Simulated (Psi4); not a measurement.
# PBE0/aug-cc-pVDZ run of SiN2H4 (Si(NH2)2)

Aim: the vertical singlet–triplet gap of SiN2H4 (Si(NH2)2) at PBE0/aug-cc-pVDZ, from 2 runs. 

Program for the calculation: Psi4 1.11.

1 further run of the same task is left out (set aside as unsound or not needed).

## 1. The molecule

SiN2H4: 7 atoms, total charge 0, spin state singlet. SMILES: `N[Si]N`. Geometry: relaxed at GFN2-xTB. This is one conformer, not always the lowest.

Bond lengths: Si1–N2 1.717 Å, Si1–N5 1.717 Å, N2–H3 1.004 Å, N2–H4 1.012 Å, N5–H6 1.005 Å, N5–H7 1.012 Å. Angles: N2–Si1–N5 98.7°, Si1–N2–H3 122.8°, Si1–N2–H4 125.0°, Si1–N5–H6 122.9°, Si1–N5–H7 125.1°, H3–N2–H4 112.1°, H6–N5–H7 112.0°.

## 2. Energy and gradient at PBE0/aug-cc-pVDZ

File job.json:

```json
{
  "schema_name": "qcschema_input",
  "schema_version": 1,
  "molecule": {
    "schema_name": "qcschema_molecule",
    "schema_version": 2,
    "symbols": ["Si", "N", "H", "H", "N", "H", "H"],
    "geometry": [0.01819806, 1.66418731, -1.44012249, 2.46380602, 0.03070805, -0.06799235, 4.28705158, 0.39773066, -0.44639111, 2.26086834, -1.41432772, 1.16694368, -2.46127379, 0.10176175, -0.04665734, -4.27667699, 0.55204569, -0.37265399, -2.29197323, -1.33212464, 1.20687359],
    "molecular_charge": 0,
    "molecular_multiplicity": 1,
    "fix_symmetry": "c1",
    "fix_com": true,
    "fix_orientation": true
  },
  "driver": "gradient",
  "model": {
    "method": "pbe0",
    "basis": "aug-cc-pVDZ"
  },
  "keywords": {
    "reference": "rks",
    "puream": true,
    "e_convergence": 1e-09,
    "d_convergence": 1e-08,
    "scf_type": "pk",
    "dft_radial_points": 99,
    "dft_spherical_points": 590
  }
}
```

Run with:

```console
$ psi4 --qcschema job.json -n 1 --memory 1600MB
```

stdout, shortened:

```text
[...]
  Running in c1 symmetry.
[...]
  Nuclear repulsion =  103.309387090509318
[...]
  Multiplicity = 1
[...]
  Nalpha       = 16
  Nbeta        = 16
[...]
    Number of basis functions: 109
[...]
   @RKS iter   1:  -400.67623363622170   -1.19667e-01   1.00086e-02 DIIS/ADIIS
[...]
   @RKS iter  11:  -401.19970963927130   -2.78533e-12   3.36235e-09 DIIS
[...]
    Orbital Energies [Eh]
    ---------------------
    Doubly Occupied:
       1A    -66.265091     2A    -14.382296     3A    -14.382232
       4A     -5.329280     5A     -3.664826     6A     -3.662987
       7A     -3.659155     8A     -0.891122     9A     -0.861498
      10A     -0.541272    11A     -0.522530    12A     -0.497421
      13A     -0.422674    14A     -0.321921    15A     -0.270086
      16A     -0.236895
[...]
  @RKS Final Energy:  -401.19970963927130
   => Energetics <=
    Nuclear Repulsion Energy =            103.3093870905093183
    One-Electron Energy =                -757.8316171637309253
    Two-Electron Energy =                 280.5750785108266427
    DFT Exchange-Correlation Energy =     -27.2525580768763334
    Empirical Dispersion Energy =           0.0000000000000000
    VV10 Nonlocal Energy =                  0.0000000000000000
    Total Energy =                       -401.1997096392713047
[...]
 Multipole Moments:
 ------------------------------------------------------------------------------------
     Multipole            Electronic (a.u.)      Nuclear  (a.u.)        Total (a.u.)
 ------------------------------------------------------------------------------------
 L = 1.  Multiply by 2.5417464519 to convert [e a0] to [Debye]
 Dipole X            :         -0.2594047            0.2517681           -0.0076366
 Dipole Y            :        -23.0963185           22.4292349           -0.6670835
 Dipole Z            :         19.9865837          -19.4094905            0.5770932
 Magnitude           :                                                    0.8820971
[...]
  -Total Gradient:
     Atom            X                  Y                   Z
    ------   -----------------  -----------------  -----------------
       1       -0.000207535561    -0.016146691465     0.013939292885
       2       -0.005410060953     0.008196414707    -0.006734094999
       3       -0.004210183240    -0.001720978577     0.001497548676
       4       -0.001469408986     0.001808566731    -0.001611335258
       5        0.006098088446     0.007955172483    -0.007233472715
       6        0.003840947969    -0.001792278759     0.001582771508
       7        0.001358016366     0.001689350772    -0.001431657504
[...]
```

The result, in JSON:

```text
{
 "driver": "gradient",
 "model": {
  "method": "pbe0",
  "basis": "aug-cc-pVDZ"
 },
 "success": true,
 "return_result": [-0.0002075355607429393, -0.01614669146468181, 0.013939292884714932, -0.005410060953241536, 0.008196414707228615, -0.006734094998708709, -0.004210183240023341, -0.0017209785768232747, 0.0014975486763056656, -0.0014694089859000961, 0.0018085667313115228, -0.0016113352582945162, 0.006098088446094885, 0.007955172482631764, -0.007233472715295057, 0.003840947969005859, -0.001792278759058373, 0.0015827715084243965, 0.001358016366352411, 0.0016893507723592938, -0.0014316575037501555],
 "properties": {
  "calcinfo_nbasis": 109,
  "calcinfo_nmo": 109,
  "calcinfo_nalpha": 16,
  "calcinfo_nbeta": 16,
  "calcinfo_natom": 7,
  "nuclear_repulsion_energy": 103.30938709050932,
  "return_energy": -401.1997096392713,
  "return_gradient": [-0.0002075355607429393, -0.01614669146468181, 0.013939292884714932, -0.005410060953241536, 0.008196414707228615, -0.006734094998708709, -0.004210183240023341, -0.0017209785768232747, 0.0014975486763056656, -0.0014694089859000961, 0.0018085667313115228, -0.0016113352582945162, 0.006098088446094885, 0.007955172482631764, -0.007233472715295057, 0.003840947969005859, -0.001792278759058373, 0.0015827715084243965, 0.001358016366352411, 0.0016893507723592938, -0.0014316575037501555],
  "scf_one_electron_energy": -757.8316171637309,
  "scf_two_electron_energy": 280.57507851082664,
  "scf_xc_energy": -27.252558076876333,
  "scf_dipole_moment": [-0.007636581438193124, -0.6670835418228265, 0.5770932150859096],
  "scf_total_energy": -401.1997096392713,
  "scf_total_gradient": [-0.0002075355607429393, -0.01614669146468181, 0.013939292884714932, -0.005410060953241536, 0.008196414707228615, -0.006734094998708709, -0.004210183240023341, -0.0017209785768232747, 0.0014975486763056656, -0.0014694089859000961, 0.0018085667313115228, -0.0016113352582945162, 0.006098088446094885, 0.007955172482631764, -0.007233472715295057, 0.003840947969005859, -0.001792278759058373, 0.0015827715084243965, 0.001358016366352411, 0.0016893507723592938, -0.0014316575037501555],
  "scf_iterations": 11
 }
}
```

Run time: 23 s. Hardware: 1 thread of AMD EPYC 9R45 (Zen 5), shared host; peak memory 0.65 GiB.

## 3. The triplet

File job.py:

```python
import psi4

psi4.set_memory(1600000000)
psi4.set_num_threads(1)
psi4.set_output_file('run.log', False)

mol = psi4.geometry("""
0 3
Si     0.01819806     1.66418731    -1.44012249
N      2.46380602     0.03070805    -0.06799235
H      4.28705158     0.39773066    -0.44639111
H      2.26086834    -1.41432772     1.16694368
N     -2.46127379     0.10176175    -0.04665734
H     -4.27667699     0.55204569    -0.37265399
H     -2.29197323    -1.33212464     1.20687359
units au
symmetry c1
no_reorient
no_com
""")

options = {'basis': 'aug-cc-pVDZ', 'reference': 'uks', 'puream': True, 'e_convergence': 1e-09, 'd_convergence': 1e-08, 'scf_type': 'pk', 'dft_radial_points': 99, 'dft_spherical_points': 590, 'maxiter': 200}
psi4.set_options(options)

e_tot, wfn = psi4.gradient('pbe0', molecule=mol, return_wfn=True)
psi4.oeprop(wfn, 'MULLIKEN_CHARGES', 'DIPOLE', 'MAYER_INDICES', title='PBE0')
print('gradient / Eh bohr^-1')
print(e_tot.np.round(6))
print(f'energy = {wfn.energy():.10f} Eh')
for k, v in sorted(psi4.core.scalar_variables().items()):
    print(f'{k:45s} {v:18.10f}')
```

Run with:

```console
$ python job.py
```

run.log, shortened:

```text
[...]
  Running in c1 symmetry.
[...]
  Nuclear repulsion =  103.309387090509318
[...]
  Multiplicity = 3
[...]
  Nalpha       = 17
  Nbeta        = 15
[...]
    Number of basis functions: 109
[...]
   @UKS iter   1:  -400.53407169477089    2.24950e-02   1.01329e-02 ADIIS/DIIS
[...]
   @UKS iter  13:  -401.08047725770825   -4.37694e-12   3.79485e-09 DIIS
[...]
   @S^2 Observed:                2.002206729E+00
[...]
  @UKS Final Energy:  -401.08047725770825
   => Energetics <=
    Nuclear Repulsion Energy =            103.3093870905093183
    One-Electron Energy =                -757.3466253727515323
    Two-Electron Energy =                 280.2197156144081305
    DFT Exchange-Correlation Energy =     -27.2629545898741661
    Empirical Dispersion Energy =           0.0000000000000000
    VV10 Nonlocal Energy =                  0.0000000000000000
    Total Energy =                       -401.0804772577082531
[...]
  -Total Gradient:
     Atom            X                  Y                   Z
    ------   -----------------  -----------------  -----------------
       1       -0.000007171514     0.001749063249    -0.001491833653
       2       -0.030361028672     0.002212166146    -0.001654195235
       3       -0.003781758680     0.000242477330    -0.000102822748
       4        0.004411852056    -0.002908573288     0.002639059973
       5        0.030899862759     0.001731851425    -0.001818829767
       6        0.003454921758     0.000065320519    -0.000149760498
       7       -0.004616804626    -0.003102312941     0.002587054232
[...]
 Multipole Moments:
 ------------------------------------------------------------------------------------
     Multipole            Electronic (a.u.)      Nuclear  (a.u.)        Total (a.u.)
 ------------------------------------------------------------------------------------
 L = 1.  Multiply by 2.5417464519 to convert [e a0] to [Debye]
 Dipole X            :         -0.2566437            0.2517681           -0.0048755
 Dipole Y            :        -22.8378863           22.4292349           -0.4086514
 Dipole Z            :         19.7634226          -19.4094905            0.3539321
 Magnitude           :                                                    0.5406363
[...]
```

On the terminal:

```text
gradient / Eh bohr^-1
[[-7.0000e-06  1.7490e-03 -1.4920e-03]
 [-3.0361e-02  2.2120e-03 -1.6540e-03]
 [-3.7820e-03  2.4200e-04 -1.0300e-04]
 [ 4.4120e-03 -2.9090e-03  2.6390e-03]
 [ 3.0900e-02  1.7320e-03 -1.8190e-03]
 [ 3.4550e-03  6.5000e-05 -1.5000e-04]
 [-4.6170e-03 -3.1020e-03  2.5870e-03]]
energy = -401.0804772577 Eh
CURRENT ENERGY                                   -401.0804772577
CURRENT REFERENCE ENERGY                         -401.0804772577
DD SOLVATION ENERGY                                 0.0000000000
DFT FUNCTIONAL TOTAL ENERGY                      -401.0804772577
DFT TOTAL ENERGY                                 -401.0804772577
DFT VV10 ENERGY                                     0.0000000000
DFT XC ENERGY                                     -27.2629545899
GRID ELECTRONS ALPHA                               17.0000016694
GRID ELECTRONS BETA                                15.0000001487
GRID ELECTRONS TOTAL                               32.0000018181
NUCLEAR REPULSION ENERGY                          103.3093870905
ONE-ELECTRON ENERGY                              -757.3466253728
PCM POLARIZATION ENERGY                             0.0000000000
PE ENERGY                                           0.0000000000
SCF ITERATION ENERGY                             -401.0804772577
SCF ITERATIONS                                     13.0000000000
SCF TOTAL ENERGY                                 -401.0804772577
TWO-ELECTRON ENERGY                               280.2197156144
XC GRID RADIAL POINTS                              99.0000000000
XC GRID SPHERICAL POINTS                          590.0000000000
XC GRID TOTAL POINTS                           393095.0000000000
```

It took 35 s on 1 thread of AMD EPYC 9R45 (Zen 5), shared host; peak memory 0.65 GiB.

## 4. Outcome

At PBE0/aug-cc-pVDZ:

```
                                        quantity          value
                           singlet: total energy  -401.19971 Eh
                          singlet: dipole moment         2.24 D
                            singlet: HOMO energy       -6.45 eV
                            singlet: LUMO energy       -0.49 eV
                          singlet: HOMO–LUMO gap        5.95 eV
               singlet: largest force on an atom     1.097 eV/Å
                           triplet: total energy  -401.08048 Eh
                          triplet: dipole moment         1.37 D
     triplet: HOMO energy (highest over α and β)       -3.28 eV
                                   triplet: ⟨S²⟩          2.002
               triplet: largest force on an atom     1.594 eV/Å
vertical energy of the triplet above the singlet       3.244 eV
```

What this shows: At this shape the triplet lies 3.24 eV (75 kcal/mol) above the singlet. The largest force (singlet) is 1.10 eV/Å: the shape isn't a stationary point for this species at this level. Mulliken charges (triplet) run from -0.23 on N5 to +0.69 on Si1; in a basis this large or diffuse they mean little.
